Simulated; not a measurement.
Job for the program: U-CCSD(T)/cc-pVTZ on H2O (SMILES O), a point of a bond scan (R = 1.444 Å).

Input:
```yaml
crystal:
  periodic: [false, false, false]
  atoms:
    - {symbol: O, position_ang: [-0.00055017, 0.11688585, 0.00000000]}
    - {symbol: H, position_ang: [-1.14393456, -0.76515925, 0.00000000]}
    - {symbol: H, position_ang: [1.15108674, -0.75435685, 0.00000000]}
basis:
  gaussian:
    orbitals: cc-pVTZ
correlation: {method: ccsd_t, electrons: outside_noble_gas}
scf: {omitted_lower_state_checks: [cluster_reference]}
magnetization: {spin_polarized: true, initial_magnetization: 0}
```

Program output:

```
WARN dft: RAYON_NUM_THREADS=2 ignored (pool sized by the plan → 2); use --threads N
Functional definition: HF
these checks for a lower state are left out or cut short: cluster_reference
integrals: 0.03 GiB planned
336 factors; integrals over basis functions are off by at most 1.3e-3 eV
mean field: 0.08 GiB planned
mean field evaluation 1: about -2060.4540 eV, gradient 2.6e1 eV
mean field evaluation 2: about -2060.4539 eV, gradient 2.6e1 eV
mean field evaluation 4: about -2063.6565 eV, gradient 2.3e0 eV
mean field evaluation 8: about -2063.7009 eV, gradient 1.6e-4 eV
mean field evaluation 16: about -2064.1726 eV, gradient 2.3e0 eV
mean field evaluation 32: about -2063.9226 eV, gradient 2.3e-5 eV
mean field evaluation 64: about -2062.7393 eV, gradient 1.4e0 eV
mean field evaluation 96: about -2061.5096 eV, gradient 1.2e0 eV
mean field -2064.24591338 eV, -75.8596381204 hartree, gradient 9.7e-7 eV, S^2 0.826166; 10 other end points of the search recorded, 0 dependent functions left out
1 core orbitals not correlated
reference -2064.24591338 eV, -75.8596381204 hartree; 4, 4 occupied and 53, 53 virtual orbitals, 336 factors
second order -6.10307619 eV of doubles, -0.00000000 eV of singles
coupled cluster: 0.14 GiB planned
cycle   1  -6.33075483 eV  change   -2.3e-1 eV  update   1.1e-1
cycle   2  -6.90153588 eV  change   -5.7e-1 eV  update   7.1e-2
cycle   3  -7.55012591 eV  change   -6.5e-1 eV  update   5.9e-2
cycle   4  -7.64765437 eV  change   -9.8e-2 eV  update   2.8e-2
cycle   5  -7.75724400 eV  change   -1.1e-1 eV  update   1.2e-2
cycle   6  -7.77680636 eV  change   -2.0e-2 eV  update   6.5e-3
cycle   7  -7.77307112 eV  change    3.7e-3 eV  update   2.5e-3
cycle   8  -7.77853404 eV  change   -5.5e-3 eV  update   1.2e-3
cycle   9  -7.77989698 eV  change   -1.4e-3 eV  update   3.7e-4
cycle  10  -7.77957575 eV  change    3.2e-4 eV  update   1.1e-4
cycle  11  -7.77967720 eV  change   -1.0e-4 eV  update   4.0e-5
cycle  12  -7.77966267 eV  change    1.5e-5 eV  update   1.8e-5
cycle  13  -7.77966872 eV  change   -6.1e-6 eV  update   7.7e-6
coupled cluster: 0.14 GiB planned
perturbative correction -0.35242352 eV, -0.0129513255 hartree
Total energy: -2072.37800562 eV, -76.1584869982 hartree
Checks for a lower state left out: cluster_reference
```

The calculation finished and met its thresholds. Its determinant has ⟨S²⟩ = 0.83, a mixture of spin states.

Cost: very roughly 4 core-seconds.
